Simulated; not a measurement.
The input, for the program:

```yaml
crystal:
  periodic: [false, false, false]
  atoms:
    - {symbol: Al, position_ang: [0.000000, 0.000000, 0.008471]}
    - {symbol: O, position_ang: [0.000000, 0.000000, -1.585277]}
    - {symbol: H, position_ang: [0.000000, 0.000000, 1.576806]}
basis:
  gaussian: {orbitals: STO-3G}
magnetization: {spin_polarized: false}
hamiltonian: {xc: {name: PBE}}
correlation: {method: ccsdt_q_b, electrons: all}
scf: {omitted_lower_state_checks: [cluster_reference]}
output: {forces: true}
```

```sh
$ dft run in.yaml --threads 1 --pin off --events-out ev --progress --plain --max-ram 2393MiB
```

Log:

```
these checks for a lower state are left out or cut short: cluster_reference
242 factors; integrals over basis functions are off by at most 2.4e-8 eV
mean field evaluation 1: about -8535.1659 eV, gradient 4.5e1 eV
mean field evaluation 2: about -8535.1475 eV, gradient 4.5e1 eV
mean field evaluation 4: about -8543.7695 eV, gradient 1.0e1 eV
mean field evaluation 8: about -8544.2935 eV, gradient 3.3e-1 eV
mean field evaluation 16: about -8544.2916 eV, gradient 4.1e-5 eV
mean field evaluation 32: about -8522.7071 eV, gradient 1.4e1 eV
mean field -8544.29164016 eV, -313.9969262470 hartree, gradient 2.1e-7 eV, S^2 0.000000; 0 other end points of the search recorded, 0 dependent functions left out
reference -8525.51847687 eV, -313.3070252209 hartree; 11, 11 occupied and 4, 4 virtual orbitals, 242 factors
second order -4.59374144 eV of doubles, -0.87524306 eV of singles
cycle   1  -3.02812815 eV  change     2.2e0 eV  update   3.4e-1
cycle   2  -4.68296224 eV  change    -1.7e0 eV  update   3.5e-1
cycle   3  -4.83821007 eV  change   -1.6e-1 eV  update   3.7e-2
cycle   4  -4.86269199 eV  change   -2.4e-2 eV  update   1.8e-2
cycle   5  -4.85599463 eV  change    6.7e-3 eV  update   5.4e-3
cycle   6  -4.86430731 eV  change   -8.3e-3 eV  update   2.6e-3
cycle   7  -4.86856762 eV  change   -4.3e-3 eV  update   9.6e-4
cycle   8  -4.86670197 eV  change    1.9e-3 eV  update   6.1e-4
cycle   9  -4.86611563 eV  change    5.9e-4 eV  update   2.2e-4
cycle  10  -4.86693863 eV  change   -8.2e-4 eV  update   1.1e-4
cycle  11  -4.86680480 eV  change    1.3e-4 eV  update   4.1e-5
cycle  12  -4.86676578 eV  change    3.9e-5 eV  update   1.3e-5
cycle  13  -4.86677449 eV  change   -8.7e-6 eV  update   6.2e-6
cycle  14  -4.86676645 eV  change    8.0e-6 eV  update   2.4e-6
cycle  15  -4.86676581 eV  change    6.4e-7 eV  update   1.2e-6
perturbative correction -0.00602319 eV, -0.0002213482 hartree
the calculation of the forces begins
Total energy: -8530.39126587 eV, -313.4860969139 hartree
Atom 0 at     0.000000     0.000000     0.008471 Å, force     0.000000     0.000000     0.674734 eV/Å
Atom 1 at     0.000000     0.000000    -1.585277 Å, force    -0.000000     0.000000     0.532939 eV/Å
Atom 2 at     0.000000     0.000000     1.576806 Å, force    -0.000000     0.000000    -1.207672 eV/Å
Dipole moment:    -0.000000     0.000000     0.362928 e Å
Checks for a lower state left out: cluster_reference
```

Forces (eV/Å):
```
Al   0.000  0.000  0.675
O    0.000  0.000  0.533
H    0.000  0.000 -1.208
```

Ran on 1 thread of AMD EPYC 7R43, shared host: 20 s wall, 0.31 GiB peak host memory.
